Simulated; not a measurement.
The input, for the program:

```yaml
crystal:
  periodic: [false, false, false]
  atoms:
    - {symbol: O, position_ang: [-0.115876, 0.000000, 0.430691]}
    - {symbol: Be, position_ang: [0.194939, 0.000000, -0.915596]}
    - {symbol: H, position_ang: [0.096365, 0.000000, 1.350009]}
basis:
  gaussian: {orbitals: def2-SVP}
magnetization: {spin_polarized: false, initial_magnetization: 1}
hamiltonian: {xc: pbe}
correlation: {active_space: {window: {electrons: 3, orbitals: 3}}}
accuracy: high
```

```sh
$ dft run in.yaml --threads 1 --pin off --events-out ev --progress --plain --max-ram 2393MiB
```

Question: One thing in this input was set wrong on purpose, beside settings that are merely unusual. What is the gravest fault, and what does the program do?

Answer: Active space on a functional. How the run ends: refused.
```
Error: invalid value for `correlation.active_space`: it starts from restricted Hartree–Fock orbitals; set hamiltonian.xc: hf without magnetization.spin_polarized
```

The run behind this (3 atoms in its input) lasted 0.03 s of wall time on one thread of Intel Xeon at 2.6 GHz. The host was shared, and the program was a development build.
